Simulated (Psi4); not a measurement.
# [BH4]− (SMILES [H][B-]([H])([H])[H]) at HSE06/def2-TZVPP, part 2 of 2

Psi4 1.11.

## Step 3: The distorted shape at the same level

File input.json:

```json
{
 "schema_name": "qcschema_input",
 "schema_version": 1,
 "molecule": {
  "schema_name": "qcschema_molecule",
  "schema_version": 2,
  "symbols": ["B", "H", "H", "H", "H"],
  "geometry": [0.8752191, 1.50944709, 0.63582292, 0.89766904, 1.47091557, 2.95861758, 3.05719137, 1.53218049, -0.15929824, -0.23518398, 3.41429102, -0.09646485, -1.09401915, -1.88760963, -0.79498888],
  "molecular_charge": -1,
  "molecular_multiplicity": 1,
  "fix_symmetry": "c1"
 },
 "driver": "gradient",
 "model": {
  "method": "hse06",
  "basis": "def2-TZVPP"
 },
 "keywords": {
  "puream": true,
  "e_convergence": 1e-09,
  "d_convergence": 1e-08,
  "scf_type": "pk",
  "dft_radial_points": 99,
  "dft_spherical_points": 590,
  "scf_properties": ["QUADRUPOLE", "MAYER_INDICES", "DIPOLE"]
 }
}
```

Run with:

```bash
$ psi4 --qcschema input.json -n 1 --memory 1600MB
```

stdout:

```text
Psi4 1.11 release

gradient() will perform analytic gradient computation.

   => Loading Basis Set <=

    Name: DEF2-TZVPP
    Role: ORBITAL
    Keyword: BASIS

         ---------------------------------------------------------
                                   SCF
                              RKS Reference
                        1 Threads,   1525 MiB Core
         ---------------------------------------------------------

  ==> Geometry <==

    Molecular point group: c1
    Full point group: C1

    Geometry (in Bohr), charge = -1, multiplicity = 1:

       Center              X                  Y                   Z               Mass
    ------------   -----------------  -----------------  -----------------  -----------------
         B            0.058645759871     0.101047204854     0.042577960040    11.009305360000
         H            0.081095699871     0.062515684854     2.365372620040     1.007825032230
         H            2.240618029871     0.123780604854    -0.752543199960     1.007825032230
         H           -1.051757320129     2.005891134854    -0.689709809960     1.007825032230
         H           -1.910592490129    -3.296009515146    -1.388233839960     1.007825032230

  Running in c1 symmetry.

  Rotational constants: A =      4.15112  B =      2.27758  C =      2.27720 [cm^-1]
  Rotational constants: A = 124447.46146  B =  68280.16828  C =  68268.62827 [MHz]
  Nuclear repulsion =    8.998392957011783

  Charge       = -1
  Multiplicity = 1
  Electrons    = 10
  Nalpha       = 5
  Nbeta        = 5

  ==> Algorithm <==

  SCF Algorithm Type is PK.
  DIIS enabled.
  MOM disabled.
  Fractional occupation disabled.
  Guess Type is SAD.
  Energy threshold   = 1.00e-09
  Density threshold  = 1.00e-08
  Integral threshold = 1.00e-12

  ==> Primary Basis <==

  Basis Set: DEF2-TZVPP
    Blend: DEF2-TZVPP
    Number of shells: 35
    Number of basis functions: 87
    Number of Cartesian functions: 96
    Spherical Harmonics?: true
    Max angular momentum: 3

  ==> DFT Potential <==

   => LibXC <=

    Version 7.1.2

   => Composite Functional: HSE06 <=

    HSE06 Hyb-GGA Exchange-Correlation Functional

    Deriv               =              1
    GGA                 =           TRUE
    Meta                =          FALSE

    Exchange Hybrid     =           TRUE
    MP2 Hybrid          =          FALSE

   => Exchange Functionals <=

    1.0000   short-range part of the PBE (default w=0 gives PBEh) [omega = 0.1100]
    -0.2500   short-range part of the PBE (default w=0 gives PBEh) [omega = 0.1100]

   => Exact (HF) Exchange <=

    -0.2500            HF,LR [omega = 0.1100]
    0.2500               HF

   => Correlation Functionals <=

    1.0000   Perdew, Burke & Ernzerhof

   => LibXC Density Thresholds  <==

    XC_HYB_GGA_XC_HSE06:  1.00E-15

   => Molecular Quadrature <=

    Radial Scheme          =       TREUTLER
    Pruning Scheme         =           NONE
    Nuclear Scheme         =       TREUTLER

    Blocking Scheme        =         OCTREE
    BS radius alpha        =              1
    Pruning alpha          =              1
    Radial Points          =             99
    Spherical Points       =            590
    Total Points           =         282783
    Total Blocks           =           2103
    Max Points             =            256
    Max Functions          =             87
    Weights Tolerance      =       1.00E-15

  ==> Integral Setup <==

  Using in-core PK algorithm.
   Calculation information:
      Number of atoms:                   5
      Number of AO shells:              35
      Number of primitives:             52
      Number of atomic orbitals:        96
      Number of basis functions:        87

      Integral cutoff                 1.00e-12
      Number of threads:                 1

  Performing in-core PK
  Using 21986118 doubles for integral storage.
  We computed 198312 shell quartets total.
  Whereas there are 198765 unique shell quartets.

  Computing range-separated integrals for PK
  We computed 198312 wK shell quartets total.
  Whereas there are 198765 wK unique shell quartets.

  ==> DiskJK: Disk-Based J/K Matrices <==

    J tasked:                  Yes
    K tasked:                  Yes
    wK tasked:                 Yes
    Omega:               1.100E-01
    Memory [MiB]:              492
    Schwarz Cutoff:          1E-12

  Cached 100.0% of DFT collocation blocks in 0.637 [GiB].

  Minimum eigenvalue in the overlap matrix is 3.3694539066E-03.
  Reciprocal condition number of the overlap matrix is 5.5773017868E-04.
    Using symmetric orthogonalization.

  ==> Pre-Iterations <==

  SCF Guess: Superposition of Atomic Densities via on-the-fly atomic UHF (no occupation information).

   -------------------------
    Irrep   Nso     Nmo
   -------------------------
     A         87      87
   -------------------------
    Total      87      87
   -------------------------

  ==> Iterations <==

                        Total Energy        Delta E     RMS |[F,P]|

   @RKS iter SAD:   -26.52011672945870   -2.65201e+01   0.00000e+00
   @RKS iter   1:   -26.78033959472493   -2.60223e-01   7.64061e-03 ADIIS/DIIS
   @RKS iter   2:   -26.64463706162645    1.35703e-01   7.77151e-03 ADIIS/DIIS
   @RKS iter   3:   -27.13920711120561   -4.94570e-01   3.56727e-04 ADIIS/DIIS
   @RKS iter   4:   -27.14004012067419   -8.33009e-04   7.33431e-05 DIIS
   @RKS iter   5:   -27.14007474581997   -3.46251e-05   3.23624e-05 DIIS
   @RKS iter   6:   -27.14008539489344   -1.06491e-05   4.21348e-06 DIIS
   @RKS iter   7:   -27.14008559064333   -1.95750e-07   6.47720e-07 DIIS
   @RKS iter   8:   -27.14008558583855    4.80478e-09   1.72080e-07 DIIS
   @RKS iter   9:   -27.14008558608544   -2.46892e-10   1.27631e-08 DIIS
   @RKS iter  10:   -27.14008558608676   -1.31450e-12   3.67451e-10 DIIS
  Energy and wave function converged.

  ==> Post-Iterations <==

   Electrons on quadrature grid:
      Ntotal   =    9.9999999575 ; deviation = -4.254e-08

    Orbital Energies [Eh]
    ---------------------

    Doubly Occupied:

       1A     -6.545061     2A     -0.277008     3A     -0.097283
       4A     -0.097242     5A     -0.005918

    Virtual:

       6A      0.176476     7A      0.243496     8A      0.266916
       9A      0.266926    10A      0.320597    11A      0.331968
      12A      0.331999    13A      0.416321    14A      0.512982
      15A      0.570251    16A      0.570262    17A      0.605329
      18A      0.605382    19A      0.688629    20A      0.799466
      21A      0.868844    22A      0.876303    23A      0.876323
      24A      0.930233    25A      0.930337    26A      0.953587
      27A      0.953671    28A      1.010566    29A      1.052963
      30A      1.180401    31A      1.180441    32A      1.215414
      33A      1.442126    34A      1.442200    35A      1.466645
      36A      1.565083    37A      1.565271    38A      1.675692
      39A      1.999357    40A      1.999395    41A      2.076036
      42A      2.193994    43A      2.194108    44A      2.244026
      45A      2.292619    46A      2.292711    47A      2.293760
      48A      2.371969    49A      2.499444    50A      2.499530
      51A      2.743801    52A      3.085100    53A      3.085304
      54A      3.269351    55A      3.464522    56A      3.476017
      57A      3.476056    58A      3.497761    59A      3.497767
      60A      3.567373    61A      3.567391    62A      3.687247
      63A      3.844503    64A      3.844640    65A      3.881816
      66A      3.927048    67A      3.927067    68A      4.123667
      69A      4.123848    70A      4.137342    71A      4.168368
      72A      4.207777    73A      4.207806    74A      4.317737
      75A      4.349111    76A      4.349350    77A      4.410849
      78A      4.662175    79A      4.687350    80A      4.691038
      81A      4.691312    82A      4.738896    83A      4.739322
      84A      4.934330    85A      5.094282    86A      5.094496
      87A     15.376309

    Final Occupation by Irrep:
              A
    DOCC [     5 ]
    NA   [     5 ]
    NB   [     5 ]

  @RKS Final Energy:   -27.14008558608676

   => Energetics <=

    Nuclear Repulsion Energy =              8.9983929570117827
    One-Electron Energy =                 -55.0651230054576644
    Two-Electron Energy =                  23.2905129492098304
    DFT Exchange-Correlation Energy =      -4.3638684868507038
    Empirical Dispersion Energy =           0.0000000000000000
    VV10 Nonlocal Energy =                  0.0000000000000000
    Total Energy =                        -27.1400855860867551

Computation Completed

Properties will be evaluated at   0.000000,   0.000000,   0.000000 [a0]

Properties computed using the SCF density matrix

 Multipole Moments:

 ------------------------------------------------------------------------------------
     Multipole            Electronic (a.u.)      Nuclear  (a.u.)        Total (a.u.)
 ------------------------------------------------------------------------------------

 L = 1.  Multiply by 2.5417464519 to convert [e a0] to [Debye]
 Dipole X            :          1.0255643           -0.3474073            0.6781570
 Dipole Y            :          1.7678252           -0.5985861            1.1692391
 Dipole Z            :          0.7446194           -0.2522244            0.4923950
 Magnitude           :                                                    1.4385652

 L = 2.  Multiply by 1.3450342976 to convert [e a0^2] to [Debye ang]
 Quadrupole XX       :        -22.6837714            9.8006994          -12.8830720
 Quadrupole XY       :         -6.8085845            4.4996651           -2.3089194
 Quadrupole XZ       :         -2.8688410            1.8959013           -0.9729397
 Quadrupole YY       :        -30.4867408           14.9575605          -15.5291803
 Quadrupole YZ       :         -4.9462537            3.2683837           -1.6778700
 Quadrupole ZZ       :        -20.8252005            8.5732661          -12.2519344
 Traceless XX        :          1.9814662           -1.3098093            0.6716569
 Traceless YY        :         -5.8215032            3.8470518           -1.9744514
 Traceless ZZ        :          3.8400371           -2.5372426            1.3027945

 ------------------------------------------------------------------------------------

  Mayer Bond Indices:

  Irrep: 1 Size: 5 x 5

                 1                   2                   3                   4                   5

    1     0.00000000000000     0.97662824341168     0.97667904819768     0.97662513542623     0.80705251129976
    2     0.97662824341168     0.00000000000000    -0.00531531513880    -0.00530959826113     0.00490173795138
    3     0.97667904819768    -0.00531531513880     0.00000000000000    -0.00532204283502     0.00490293748751
    4     0.97662513542623    -0.00530959826113    -0.00532204283502     0.00000000000000     0.00490173495897
    5     0.80705251129976     0.00490173795138     0.00490293748751     0.00490173495897     0.00000000000000

  Atomic Valences:

 #  #
 Irrep: 1
      1:    3.736984938335356
      2:    0.970905067963137
      3:    0.970944627711371
      4:    0.970895229289054
      5:    0.821758921697613

	total time  =         18 seconds =       0.30 minutes

         ------------------------------------------------------------
                                   SCF GRAD
         ------------------------------------------------------------

  ==> Geometry <==

    Molecular point group: c1
    Full point group: C1

    Geometry (in Bohr), charge = -1, multiplicity = 1:

       Center              X                  Y                   Z               Mass
    ------------   -----------------  -----------------  -----------------  -----------------
         B            0.058645759871     0.101047204854     0.042577960040    11.009305360000
         H            0.081095699871     0.062515684854     2.365372620040     1.007825032230
         H            2.240618029871     0.123780604854    -0.752543199960     1.007825032230
         H           -1.051757320129     2.005891134854    -0.689709809960     1.007825032230
         H           -1.910592490129    -3.296009515146    -1.388233839960     1.007825032230

  Nuclear repulsion =    8.998392957011783

  ==> Basis Set <==

  Basis Set: DEF2-TZVPP
    Blend: DEF2-TZVPP
    Number of shells: 35
    Number of basis functions: 87
    Number of Cartesian functions: 96
    Spherical Harmonics?: true
    Max angular momentum: 3

  ==> DirectJKGrad: Integral-Direct SCF Gradients <==

    Gradient:                    1
    J tasked:                  Yes
    K tasked:                  Yes
    wK tasked:                 Yes
    Omega:               1.100E-01
    Integrals threads:           1
    Schwarz Cutoff:          1E-12

  ==> DFT Potential <==

   => LibXC <=

    Version 7.1.2

   => Composite Functional: HSE06 <=

    HSE06 Hyb-GGA Exchange-Correlation Functional

    Deriv               =              1
    GGA                 =           TRUE
    Meta                =          FALSE

    Exchange Hybrid     =           TRUE
    MP2 Hybrid          =          FALSE

   => Exchange Functionals <=

    1.0000   short-range part of the PBE (default w=0 gives PBEh) [omega = 0.1100]
    -0.2500   short-range part of the PBE (default w=0 gives PBEh) [omega = 0.1100]

   => Exact (HF) Exchange <=

    -0.2500            HF,LR [omega = 0.1100]
    0.2500               HF

   => Correlation Functionals <=

    1.0000   Perdew, Burke & Ernzerhof

   => LibXC Density Thresholds  <==

    XC_HYB_GGA_XC_HSE06:  1.00E-15

   => Molecular Quadrature <=

    Radial Scheme          =       TREUTLER
    Pruning Scheme         =           NONE
    Nuclear Scheme         =       TREUTLER

    Blocking Scheme        =         OCTREE
    BS radius alpha        =              1
    Pruning alpha          =              1
    Radial Points          =             99
    Spherical Points       =            590
    Total Points           =         282783
    Total Blocks           =           2103
    Max Points             =            256
    Max Functions          =             87
    Weights Tolerance      =       1.00E-15

  -Total Gradient:
     Atom            X                  Y                   Z
    ------   -----------------  -----------------  -----------------
       1        0.000326420703     0.000300477416     0.000100527315
       2        0.005953243472     0.010236271948     0.005125318533
       3        0.006554774740     0.010275508293     0.004091007792
       4        0.005563131676     0.010921734361     0.004049111139
       5       -0.018394101134    -0.031727564502    -0.013363409814

	total time  =          5 seconds =       0.08 minutes

    Psi4 run time: 0:00:23.13
```

The result, in JSON:

```text
{
 "driver": "gradient",
 "model": {
  "method": "hse06",
  "basis": "def2-TZVPP"
 },
 "success": true,
 "return_result": [0.00032642070259096545, 0.0003004774160458301, 0.00010052731538233439, 0.0059532434724536305, 0.01023627194752099, 0.005125318533063014, 0.006554774740055586, 0.010275508293450177, 0.004091007792498311, 0.005563131675851242, 0.010921734360970936, 0.0040491111385854844, -0.018394101134481436, -0.031727564501922066, -0.013363409814033854],
 "properties": {
  "calcinfo_nbasis": 87,
  "calcinfo_nmo": 87,
  "calcinfo_nalpha": 5,
  "calcinfo_nbeta": 5,
  "calcinfo_natom": 5,
  "nuclear_repulsion_energy": 8.998392957011783,
  "return_energy": -27.140085586086755,
  "return_gradient": [0.00032642070259096545, 0.0003004774160458301, 0.00010052731538233439, 0.0059532434724536305, 0.01023627194752099, 0.005125318533063014, 0.006554774740055586, 0.010275508293450177, 0.004091007792498311, 0.005563131675851242, 0.010921734360970936, 0.0040491111385854844, -0.018394101134481436, -0.031727564501922066, -0.013363409814033854],
  "scf_one_electron_energy": -55.065123005457664,
  "scf_two_electron_energy": 23.29051294920983,
  "scf_xc_energy": -4.363868486850704,
  "scf_dipole_moment": [0.6781570458558546, 1.169239088100219, 0.4923949794054101],
  "scf_total_energy": -27.140085586086755,
  "scf_total_gradient": [0.00032642070259096545, 0.0003004774160458301, 0.00010052731538233439, 0.0059532434724536305, 0.01023627194752099, 0.005125318533063014, 0.006554774740055586, 0.010275508293450177, 0.004091007792498311, 0.005563131675851242, 0.010921734360970936, 0.0040491111385854844, -0.018394101134481436, -0.031727564501922066, -0.013363409814033854],
  "scf_iterations": 10
 }
}
```

It took 25 s on 1 thread of Intel Xeon 6975P-C (Granite Rapids), shared host; peak memory 1 GiB.

## Step 4: Outcome

The summary covers parts 1 to 2.

Level: HSE06/def2-TZVPP.

```
                                                              quantity         value
                                             first shape: total energy  -27.21917 Eh
                                              first shape: HOMO energy      -1.47 eV
                                              first shape: LUMO energy       6.43 eV
    first shape: HOMO–LUMO gap (to an unbound level, set by the basis)       7.91 eV
                                 first shape: largest force on an atom    0.178 eV/Å
                                         distorted shape: total energy  -27.14009 Eh
                                          distorted shape: HOMO energy      -0.16 eV
                                          distorted shape: LUMO energy       4.80 eV
distorted shape: HOMO–LUMO gap (to an unbound level, set by the basis)       4.96 eV
                             distorted shape: largest force on an atom    2.007 eV/Å
     energy change with the B1–H5 bond stretched from 1.229 to 2.211 Å      2.152 eV
```

In words: With the B1–H5 bond stretched from 1.229 to 2.211 Å the energy rises by 2.15 eV (208 kJ/mol). The first shape isn't relaxed at this level, so the change isn't measured from a minimum.
